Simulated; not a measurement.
What a trial cell of Rh3S relaxes into

Computed with an electronic-structure code, DFT PBE, scalar-relativistic, plane waves, PAW.

Rh3S was placed on the Cu3Au (L1_2) structure type (Pm-3m, No. 221), with S in place of Au, Rh in place of Cu, at a guessed volume.

Input of the last, converged step (default PAW datasets):

```yaml
crystal:
  lattice:
    - [3.8299966855, 0.0, 0.0]
    - [0.0, 3.8299966855, 0.0]
    - [0.0, 0.0, 3.8299966855]
  atoms:
    - { symbol: Rh, position: [0.0, 0.5, 0.5] }
    - { symbol: Rh, position: [0.5, 0.0, 0.5] }
    - { symbol: Rh, position: [0.5, 0.5, 0.0] }
    - { symbol: S, position: [0.0, 0.0, 0.0] }
basis:
  ecutwfc: 420
kpoints:
  mp_grid: { grid: [12, 12, 12] }
hamiltonian:
  xc: pbe
scf:
  occupations: { method: gaussian, width: 0.1 }
output:
  forces: true
  stress: true
  eigenvalues: true
relax:
  adjacent_minimum: "off"
  f_tol: 0.01
  max_steps: 80
  cell: { stress_tol: 0.05 }
```

Launched as:

```bash
dft run input.yaml --threads 1 --pin off --max-ram 2560MiB --backend cpu --events-out ev --progress --plain --runs-dir out
```

The run took 62 s on 1 thread of Arm Neoverse N1, with other jobs on the host, peak memory 0.4 GiB.

End of the output:

```
SCF converged after 8 iterations
Free energy (F): -20109.483735 eV
Harris-Foulkes:  -20109.483735 eV  (|F-HF|=3.64e-12)
Internal energy: -20109.450239 eV  (E = F + TS)
E sigma→0 (E₀):  -20109.466987 eV
Entropy (-TS):   -0.033495 eV (-8.374 meV/atom)
Fermi energy:    19.672880 eV
--- Per-component energies (eV) ---
  E_band       = -320.103878
  E_kinetic    = 1830.689929
  E_local      = -5542.786214  (includes V_loc(G=0)·N_el)
  E_nonlocal   = 1101.007282
  E_hartree    = 2018.785867
  E_xc         = -761.866963
  E_vxc        = -922.061040  (∫ρ·V_xc dr)
  E_paw        = -11364.949315  (= ΣΔE_a)
  E_vpaw       = -824.528248  (= ΣTr[D̂ρ^β])
  E_aug_tail   = 0.002685  (compensation charges beyond the density's cutoff)
  E_ewald      = -7390.333511
  E_smearing   = -0.033495  (= −TS)
  E_closure    =  0.000000  (closes the sum)
  Σ components = -20109.483735   (vs F -20109.483735, Δ=0.00e0)
--- Forces (eV/Å), atoms counted from 1 ---
  atom   1  Rh     0.00000000     0.00000000     0.00000000
  atom   2  Rh     0.00000000     0.00000000     0.00000000
  atom   3  Rh     0.00000000     0.00000000     0.00000000
  atom   4  S      0.00000000     0.00000000     0.00000000
  max |Σ_I F_I| component: 2.71e-29 eV/Å
--- Stress (GPa, compression-positive) ---
       -0.000141       0.000000       0.000000
        0.000000      -0.000141       0.000000
        0.000000       0.000000      -0.000141
  P = ⅓ Tr σ = -0.0001 GPa (-0.001 kbar)
--- Relaxed structure (3 steps of the walk, 3 accepted, 1 SCFs on fresh bases) ---
  F+E_penalty+E_count = -20109.48373455 eV   max|allowed force component| = 1.390e-29 eV/Å   (the final SCF, on the basis selected at the relaxed cell)
  cell:  # Å, volume = 56.0676 Å³
    - [3.827400, 0.000000, 0.000000]
    - [0.000000, 3.827400, 0.000000]
    - [0.000000, 0.0, 3.827400]
  atoms:
    - { symbol: Rh, position: [0.000000, 0.5, 0.5] }
    - { symbol: Rh, position: [0.5, 0.000000, 0.5] }
    - { symbol: Rh, position: [0.5, 0.5, 0.000000] }
    - { symbol: S, position: [0.000000, 0.000000, 0.000000] }
```

Total energies depend on the potentials used, so only differences within one code and one set of settings carry meaning.

The result has space group Pm-3m (No. 221). Rh has 4 S at 2.71 Å and 8 Rh at 2.71 Å; S is coordinated by 12 Rh at 2.71 Å.

Against the elements it lies at 0.31 eV/atom. Energies over the elements count from the elements' standard structures at the same level, with no empirical corrections.

For metals, differences of a few meV/atom aren't resolved.

A structure relaxed within its symmetry needn't be a true minimum.